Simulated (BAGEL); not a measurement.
# One shape, several levels: C4H10 (isobutane)

We compute a comparison of 4 runs (B3LYP/6-31G*, B3LYP/cc-pVDZ, PBE0/cc-pVDZ, RI-MP2/cc-pVDZ) of C4H10 (isobutane). 

The calculation is run with BAGEL 1.2.2.

**1. The molecule**

The species is C4H10 (14 atoms), meant as a singlet with charge 0. As SMILES, `CC(C)C`. The shape is that of a PBE0-D4/def2-TZVP optimisation.

Bond lengths: C1–C2 1.522 Å, C2–C3 1.522 Å, C2–C4 1.522 Å, C1–H5 1.093 Å, C1–H6 1.093 Å, C1–H7 1.095 Å, C2–H8 1.098 Å, C3–H9 1.095 Å, C3–H10 1.093 Å, C3–H11 1.093 Å, C4–H12 1.093 Å, C4–H13 1.095 Å, C4–H14 1.093 Å. Some angles: C1–C2–C3 111.0°, C1–C2–C4 111.0°, C3–C2–C4 111.0°, C1–C2–H8 107.9°, C3–C2–H8 107.9°, C4–C2–H8 107.9°, C2–C1–H5 111.4°, C2–C1–H6 111.4°, C2–C1–H7 110.6°, C2–C3–H9 110.6°.

**2. The energy at B3LYP/6-31G(d) (density fitting with cc-pvqz-jkfit, spherical functions) (run 1)**

Contents of input.json:

```json
{ "bagel": [

{
  "title": "molecule",
  "basis": "6-31gs.json",
  "df_basis": "cc-pvqz-jkfit",
  "angstrom": true,
  "geometry": [
    { "atom": "C", "xyz": [   -0.528370,    1.080000,   -0.808920 ] },
    { "atom": "C", "xyz": [   -0.330970,   -0.011520,    0.232700 ] },
    { "atom": "C", "xyz": [    0.860230,    0.298630,    1.127250 ] },
    { "atom": "C", "xyz": [   -0.175300,   -1.373170,   -0.428410 ] },
    { "atom": "H", "xyz": [   -1.399880,    0.879150,   -1.437500 ] },
    { "atom": "H", "xyz": [   -0.669220,    2.057790,   -0.340860 ] },
    { "atom": "H", "xyz": [    0.345540,    1.148760,   -1.465090 ] },
    { "atom": "H", "xyz": [   -1.228540,   -0.042820,    0.863800 ] },
    { "atom": "H", "xyz": [    1.782960,    0.340450,    0.539160 ] },
    { "atom": "H", "xyz": [    0.991830,   -0.466790,    1.896530 ] },
    { "atom": "H", "xyz": [    0.742690,    1.262900,    1.628620 ] },
    { "atom": "H", "xyz": [   -0.061790,   -2.167040,    0.314470 ] },
    { "atom": "H", "xyz": [    0.711290,   -1.390300,   -1.070820 ] },
    { "atom": "H", "xyz": [   -1.040470,   -1.616040,   -1.050900 ] }
  ]
},
{ "title": "ks", "xc_func": "b3lyp" },
{ "title": "print", "file": "orbitals.molden", "orbitals": true }

]}
```

The basis set 6-31G* is read from a file made from the Basis Set Exchange's data (not shown).

Launch:

```console
$ BAGEL_NUM_THREADS=1 BAGEL input.json > input.out
```

Log:

```text
* using 1 threads per process

  ===============================================================
  ===============================================================

  *** Geometry ***

  { "atom" : "C", "xyz" : [     -0.998475,      2.040904,     -1.528637 ] },
  { "atom" : "C", "xyz" : [     -0.625443,     -0.021770,      0.439739 ] },
  { "atom" : "C", "xyz" : [      1.625599,      0.564329,      2.130194 ] },
  { "atom" : "C", "xyz" : [     -0.331269,     -2.594915,     -0.809578 ] },
  { "atom" : "H", "xyz" : [     -2.645390,      1.661353,     -2.716481 ] },
  { "atom" : "H", "xyz" : [     -1.264643,      3.888660,     -0.644132 ] },
  { "atom" : "H", "xyz" : [      0.652976,      2.170842,     -2.768619 ] },
  { "atom" : "H", "xyz" : [     -2.321604,     -0.080918,      1.632345 ] },
  { "atom" : "H", "xyz" : [      3.369306,      0.643357,      1.018865 ] },
  { "atom" : "H", "xyz" : [      1.874287,     -0.882105,      3.583922 ] },
  { "atom" : "H", "xyz" : [      1.403481,      2.386535,      3.077646 ] },
  { "atom" : "H", "xyz" : [     -0.116766,     -4.095112,      0.594262 ] },
  { "atom" : "H", "xyz" : [      1.344143,     -2.627286,     -2.023557 ] },
  { "atom" : "H", "xyz" : [     -1.966203,     -3.053873,     -1.985913 ] },

  Number of auxiliary basis functions:      934

  Since a DF basis is specified, we compute 2- and 3-index integrals:
    o Being stored without compression. Storage requirement is 0.043 GB

  Number of basis functions:       76
  Number of electrons      :       34

    * METHOD: MOLECULE                             1.74

  *** Kohn-Sham DFT ***

    * Removing 28401 points whose weight is below 1.00e-10
    * Grid points: 180283

  === Nuclear Repulsion ===
   135.0658271469

       - DIIS with orbital gradients will be used.

  === KS iteration (b3lyp / 6-31gs.json) ===
      0       -124.99217213          0.18349422           0.80
      1       -136.28383751          0.11252753           0.77
      2       -129.90195758          0.24167697           0.77
      3       -151.30014982          0.13172768           0.78
      4       -154.27049177          0.10879979           0.78
      5       -155.60263177          0.08613763           0.78
      6       -157.73403106          0.04318280           0.78
      7       -158.33196225          0.01698162           0.78
      8       -158.45543918          0.00068610           0.77
      9       -158.45563919          0.00009931           0.78
     10       -158.45564258          0.00003967           0.77
     11       -158.45564317          0.00000322           0.77
     12       -158.45564317          0.00000111           0.78
     13       -158.45564317          0.00000039           0.78
     14       -158.45564317          0.00000009           0.77
     15       -158.45564317          0.00000001           0.77
     16       -158.45564317          0.00000000           0.77
    * SCF iteration converged.

    * Permanent dipole moment:
           (    0.028408,     0.001023,    -0.020045) a.u.

    * METHOD: KS                                  15.17

    * METHOD: PRINT                                0.03

  ===============================================================
```

Run time: 17 s. Hardware: 1 thread of Arm Neoverse N1, shared host; peak memory 0.62 GiB.

**3. The energy at B3LYP/cc-pVDZ (density fitting with cc-pvqz-jkfit) (run 2)**

Contents of input.json:

```json
{ "bagel" : [

{
  "title" : "molecule",
  "basis" : "cc-pvdz.json",
  "df_basis" : "cc-pvqz-jkfit",
  "angstrom" : true,
  "geometry" : [
    { "atom" : "C", "xyz" : [   -0.528370,    1.080000,   -0.808920 ] },
    { "atom" : "C", "xyz" : [   -0.330970,   -0.011520,    0.232700 ] },
    { "atom" : "C", "xyz" : [    0.860230,    0.298630,    1.127250 ] },
    { "atom" : "C", "xyz" : [   -0.175300,   -1.373170,   -0.428410 ] },
    { "atom" : "H", "xyz" : [   -1.399880,    0.879150,   -1.437500 ] },
    { "atom" : "H", "xyz" : [   -0.669220,    2.057790,   -0.340860 ] },
    { "atom" : "H", "xyz" : [    0.345540,    1.148760,   -1.465090 ] },
    { "atom" : "H", "xyz" : [   -1.228540,   -0.042820,    0.863800 ] },
    { "atom" : "H", "xyz" : [    1.782960,    0.340450,    0.539160 ] },
    { "atom" : "H", "xyz" : [    0.991830,   -0.466790,    1.896530 ] },
    { "atom" : "H", "xyz" : [    0.742690,    1.262900,    1.628620 ] },
    { "atom" : "H", "xyz" : [   -0.061790,   -2.167040,    0.314470 ] },
    { "atom" : "H", "xyz" : [    0.711290,   -1.390300,   -1.070820 ] },
    { "atom" : "H", "xyz" : [   -1.040470,   -1.616040,   -1.050900 ] }
  ]
},
{ "title" : "ks", "xc_func" : "b3lyp" },
{ "title" : "print", "file" : "orbitals.molden", "orbitals" : true }

]}
```

The basis set cc-pVDZ is read from a file made from the Basis Set Exchange's data (not shown).

Launch:

```console
$ BAGEL_NUM_THREADS=1 BAGEL input.json > input.out
```

Log:

```text
* using 1 threads per process

  ===============================================================
  ===============================================================

  *** Geometry ***

  { "atom" : "C", "xyz" : [     -0.998475,      2.040904,     -1.528637 ] },
  { "atom" : "C", "xyz" : [     -0.625443,     -0.021770,      0.439739 ] },
  { "atom" : "C", "xyz" : [      1.625599,      0.564329,      2.130194 ] },
  { "atom" : "C", "xyz" : [     -0.331269,     -2.594915,     -0.809578 ] },
  { "atom" : "H", "xyz" : [     -2.645390,      1.661353,     -2.716481 ] },
  { "atom" : "H", "xyz" : [     -1.264643,      3.888660,     -0.644132 ] },
  { "atom" : "H", "xyz" : [      0.652976,      2.170842,     -2.768619 ] },
  { "atom" : "H", "xyz" : [     -2.321604,     -0.080918,      1.632345 ] },
  { "atom" : "H", "xyz" : [      3.369306,      0.643357,      1.018865 ] },
  { "atom" : "H", "xyz" : [      1.874287,     -0.882105,      3.583922 ] },
  { "atom" : "H", "xyz" : [      1.403481,      2.386535,      3.077646 ] },
  { "atom" : "H", "xyz" : [     -0.116766,     -4.095112,      0.594262 ] },
  { "atom" : "H", "xyz" : [      1.344143,     -2.627286,     -2.023557 ] },
  { "atom" : "H", "xyz" : [     -1.966203,     -3.053873,     -1.985913 ] },

  Number of auxiliary basis functions:      934

  Since a DF basis is specified, we compute 2- and 3-index integrals:
    o Being stored without compression. Storage requirement is 0.084 GB

  Number of basis functions:      106
  Number of electrons      :       34

    * METHOD: MOLECULE                             1.92

  *** Kohn-Sham DFT ***

    * Removing 28401 points whose weight is below 1.00e-10
    * Grid points: 180283

  === Nuclear Repulsion ===
   135.0658271469

       - DIIS with orbital gradients will be used.

  === KS iteration (b3lyp / cc-pvdz.json) ===
      0       -124.62950354          0.10573687           1.14
      1       -133.74470983          0.12366917           1.12
      2       -129.59105868          0.16209477           1.11
      3       -156.28561328          0.04753224           1.11
      4       -157.46997984          0.03627346           1.12
      5       -158.28341343          0.01753163           1.10
      6       -158.43839278          0.00541143           1.12
      7       -158.45800941          0.00107905           1.11
      8       -158.45862337          0.00024715           1.11
      9       -158.45865874          0.00003328           1.10
     10       -158.45865959          0.00000992           1.10
     11       -158.45865968          0.00000164           1.11
     12       -158.45865968          0.00000024           1.10
     13       -158.45865968          0.00000014           1.10
     14       -158.45865968          0.00000003           1.11
     15       -158.45865968          0.00000000           1.12
    * SCF iteration converged.

    * Permanent dipole moment:
           (    0.035230,     0.001257,    -0.024839) a.u.

    * METHOD: KS                                  20.10

    * METHOD: PRINT                                0.05

  ===============================================================
```

Wall time 23 s (1 thread of Arm Neoverse N1, shared host); peak memory 0.85 GiB.

Run 3 isn't shown in full; the table further down has it.

**4. The energy at RI-MP2/cc-pVDZ (density fitting with cc-pvqz-jkfit) (run 4)**

Contents of input.json:

```json
{ "bagel": [

{
  "title": "molecule",
  "basis": "cc-pvdz.json",
  "df_basis": "cc-pvqz-jkfit",
  "angstrom": true,
  "geometry": [
    { "atom": "C", "xyz": [   -0.528370,    1.080000,   -0.808920 ] },
    { "atom": "C", "xyz": [   -0.330970,   -0.011520,    0.232700 ] },
    { "atom": "C", "xyz": [    0.860230,    0.298630,    1.127250 ] },
    { "atom": "C", "xyz": [   -0.175300,   -1.373170,   -0.428410 ] },
    { "atom": "H", "xyz": [   -1.399880,    0.879150,   -1.437500 ] },
    { "atom": "H", "xyz": [   -0.669220,    2.057790,   -0.340860 ] },
    { "atom": "H", "xyz": [    0.345540,    1.148760,   -1.465090 ] },
    { "atom": "H", "xyz": [   -1.228540,   -0.042820,    0.863800 ] },
    { "atom": "H", "xyz": [    1.782960,    0.340450,    0.539160 ] },
    { "atom": "H", "xyz": [    0.991830,   -0.466790,    1.896530 ] },
    { "atom": "H", "xyz": [    0.742690,    1.262900,    1.628620 ] },
    { "atom": "H", "xyz": [   -0.061790,   -2.167040,    0.314470 ] },
    { "atom": "H", "xyz": [    0.711290,   -1.390300,   -1.070820 ] },
    { "atom": "H", "xyz": [   -1.040470,   -1.616040,   -1.050900 ] }
  ]
},
{
  "title": "hf"
},
{
  "title": "mp2",
  "ncore": 4
}

]}
```

The basis set cc-pVDZ is read from a file made from the Basis Set Exchange's data (not shown).

Launch:

```console
$ BAGEL_NUM_THREADS=1 BAGEL input.json > input.out
```

Log:

```text
* using 1 threads per process

  ===============================================================
  ===============================================================

  *** Geometry ***

  { "atom" : "C", "xyz" : [     -0.998475,      2.040904,     -1.528637 ] },
  { "atom" : "C", "xyz" : [     -0.625443,     -0.021770,      0.439739 ] },
  { "atom" : "C", "xyz" : [      1.625599,      0.564329,      2.130194 ] },
  { "atom" : "C", "xyz" : [     -0.331269,     -2.594915,     -0.809578 ] },
  { "atom" : "H", "xyz" : [     -2.645390,      1.661353,     -2.716481 ] },
  { "atom" : "H", "xyz" : [     -1.264643,      3.888660,     -0.644132 ] },
  { "atom" : "H", "xyz" : [      0.652976,      2.170842,     -2.768619 ] },
  { "atom" : "H", "xyz" : [     -2.321604,     -0.080918,      1.632345 ] },
  { "atom" : "H", "xyz" : [      3.369306,      0.643357,      1.018865 ] },
  { "atom" : "H", "xyz" : [      1.874287,     -0.882105,      3.583922 ] },
  { "atom" : "H", "xyz" : [      1.403481,      2.386535,      3.077646 ] },
  { "atom" : "H", "xyz" : [     -0.116766,     -4.095112,      0.594262 ] },
  { "atom" : "H", "xyz" : [      1.344143,     -2.627286,     -2.023557 ] },
  { "atom" : "H", "xyz" : [     -1.966203,     -3.053873,     -1.985913 ] },

  Number of auxiliary basis functions:      934

  Since a DF basis is specified, we compute 2- and 3-index integrals:
    o Being stored without compression. Storage requirement is 0.084 GB

  Number of basis functions:      106
  Number of electrons      :       34

    * METHOD: MOLECULE                             1.92

  *** RHF ***

  === Nuclear Repulsion ===
   135.0658271469

      * DIIS with orbital gradients will be used.

  === RHF iteration (cc-pvdz.json) ===
      0       -157.11100294          0.01449608           0.28
      1       -157.28107998          0.00619013           0.28
      2       -157.30813744          0.00161705           0.28
      3       -157.31026556          0.00029410           0.28
      4       -157.31033514          0.00004863           0.28
      5       -157.31033827          0.00001259           0.28
      6       -157.31033843          0.00000352           0.28
      7       -157.31033845          0.00000057           0.28
      8       -157.31033845          0.00000020           0.28
      9       -157.31033845          0.00000006           0.28
     10       -157.31033845          0.00000002           0.28
     11       -157.31033845          0.00000000           0.28
    * SCF iteration converged.

    * Permanent dipole moment:
           (    0.033822,     0.001181,    -0.023781) a.u.

    * METHOD: HF                                   3.92

  *** RHF ***

  === Nuclear Repulsion ===
   135.0658271469

      * DIIS with orbital gradients will be used.

  === RHF iteration (cc-pvdz.json) ===
      0       -157.31033845          0.00000000           0.28
    * SCF iteration converged.

    * Permanent dipole moment:
           (    0.033822,     0.001181,    -0.023780) a.u.

  === DF-MP2 calculation ===

    * freezing 4 orbitals
    * 3-index integral transformation done
    * assembly done

      MP2 correlation energy:   -0.5904123400      0.26

      MP2 total energy:       -157.9007507899

    * METHOD: MP2                                  0.87

  ===============================================================
```

It took 6.9 s on 1 thread of Arm Neoverse N1, shared host; peak memory 0.24 GiB.

**5. The series**

```csv
run,level,frozen core orbitals,energy (Eh),dipole moment (D),HOMO energy (eV),LUMO energy (eV),wall time
1,"B3LYP/6-31G* (density fitting with cc-pvqz-jkfit, spherical functions)",–,-158.455643,0.09,-8.64,2.36,17 s
2,B3LYP/cc-pVDZ (density fitting with cc-pvqz-jkfit),–,-158.458660,0.11,-8.70,1.52,23 s
3,PBE0/cc-pVDZ (density fitting with cc-pvqz-jkfit),–,-158.257226,0.10,-8.89,1.87,22 s
4,RI-MP2/cc-pVDZ (density fitting with cc-pvqz-jkfit),4,-157.900751,–,–,–,6.9 s
```

**6. What came out**

| quantity | value |
| --- | --- |
| run 4: total energy | -157.90075 Eh |
| run 4: correlation energy (4 core orbitals frozen) | -590.4 mEh |

In words: Over runs 1, 2, 3 the dipole moment (its size) runs from 0.09 D (B3LYP/6-31G*) to 0.11 D (B3LYP/cc-pVDZ). Over runs 1, 2, 3 the HOMO–LUMO gap runs from 10.22 eV (B3LYP/cc-pVDZ) to 11.00 eV (B3LYP/6-31G*). Totals of different functionals can't be ranked against each other. All runs together took 68 s, the longest 23 s.
